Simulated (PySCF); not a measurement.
Identify the unknown among the candidates.

All candidates are C4H10P2.

- Rotational structure: rotational constants A, B, C: 3.564, 1.537, 1.307 GHz [GFN2-xTB]
- 13C NMR: chemical shifts (computed TMS as zero) by class: 210.5 (1 C), 28.8 (1 C), 14.8 (2 C) ppm [GIAO PBE0/pcSseg-1]
- UV, first state: lowest singlet excitation: 3.42 eV (363 nm, f = 0.011) [TDDFT B3LYP/def2-SVPD]
- UV, strongest line: among the 8 lowest singlet transitions: S3 at 5.43 eV (228 nm, f = 0.203) [TDDFT B3LYP/def2-SVPD]
- Polarisability: 106.5 au [B3LYP/def2-SVPD]
- Triplet: lowest triplet excitation (Tamm–Dancoff): 2.72 eV [TDA B3LYP/def2-SVPD]

The electronic properties come from PySCF, for the isolated species, density fitting. Levels stand in brackets. Isolated species at its GFN2-xTB geometry (one conformer only). NMR classes are plain means over equivalent atoms (diastereotopic ones count apart unless rotation or inversion swaps them), as if these changed places fast.

Task: Which candidate is it?
A. `C=CCP(C)P`
B. `C1CPCCP1`
C. `[H]/P=P/C(C)(C)C`
D. `C/C=P\P(C)C`
E. `C/C=P/CCP`

Result: D. It is `C/C=P\P(C)C`. Numbering: `[CH3:1]/[CH:2]=[P:3]\[P:4]([CH3:5])[CH3:6]`. 4 carbons fall into 3 classes; from least to most shielded: carbon bonded to C, P and H [C2] (210.5 ppm), methyl carbon [C1] (28.8 ppm), sp3 carbon bound to phosphorus [C5/C6] (14.8 ppm, 2 C, up to 2.6 ppm apart in this geometry). S1 is mainly HOMO→LUMO (weight 0.95); the largest Löwdin shares of the orbital it empties are 0.46 on the three-coordinate phosphorus, 0.25 on the phosphorus bonded to C and P, 0.07 on the carbon bonded to C, P and H and 0.06 on an sp3 carbon bound to phosphorus, of the orbital it fills 0.39 on the phosphorus bonded to C and P, 0.34 on the carbon bonded to C, P and H, 0.06 on the three-coordinate phosphorus and 0.05 on the methyl carbon. The optimised geometry has point group C1 and is an asymmetric top.

The others, at the same levels:
- `[H]/P=P/C(C)(C)C` fails: it has 2 carbon classes against 3; its computed 13C shifts are 47.6 (1 C), 34.2 (3 C) ppm and smallest rotational constant is 1.430 GHz (against 1.307 GHz).
- `C/C=P/CCP` fails: it has 4 carbon classes against 3; its computed 13C shifts are 189.9 (1 C), 35.2 (1 C), 25.7 (1 C), 21.8 (1 C) ppm, lowest singlet excitation is 4.07 eV (305 nm, f = 0.124) (against 3.42 eV) and strongest line among the 8 lowest singlet transitions is S2 at 4.93 eV (251 nm, f = 0.189) (against S3 at 5.43 eV).
- `C1CPCCP1` fails: it has 1 carbon class against 3; its computed 13C shifts are 27.1 (4 C) ppm and smallest rotational constant is 1.394 GHz (against 1.307 GHz).
- `C=CCP(C)P` fails: it has 4 carbon classes against 3; its computed 13C shifts are 142.9 (1 C), 123.3 (1 C), 44.0 (1 C), 16.3 (1 C) ppm and rotational constant A is 2.999 GHz (against 3.564 GHz).

Each candidate is one conformer, not necessarily the lowest. Dipoles, sizes and rotational constants follow the conformer. The torsions of the flexible species, by atom-mapped SMILES:
- `[CH3:1]/[CH:2]=[P:3]\[P:4]([CH3:5])[CH3:6]`: C2–P3–P4–C5 168°
- `[H]/[P:6]=[P:5]/[C:2]([CH3:1])([CH3:3])[CH3:4]`: C1–C2–P5–P6 61°
- `[CH3:1]/[CH:2]=[P:3]/[CH2:4][CH2:5][PH2:6]`: C2–P3–C4–C5 96°, P3–C4–C5–P6 32°, H–P6–C5–C4 159°, H–P6–C5–C4 66°
- `[CH2:1]=[CH:2][CH2:3][P:4]([CH3:5])[PH2:6]`: C1–C2–C3–P4 105°, C2–C3–P4–C5 -166°, H–P6–P4–C3 91°, H–P6–P4–C3 -177°

Timing: 9 timed runs behind this (inputs of 16 atoms) took 21 s to 2.3 min of wall time each (median 28 s), on one thread of various Arm Neoverse and Intel Xeon processors (where recorded). Of these: PBE0/pcSseg-1 NMR shielding (5 runs), 21 to 64 s each; TDDFT B3LYP/def2-SVPD (2 runs), 97 s to 2.3 min each. The times give a sense of scale, and aren't a controlled comparison. Some hosts were shared, so the times are rough.
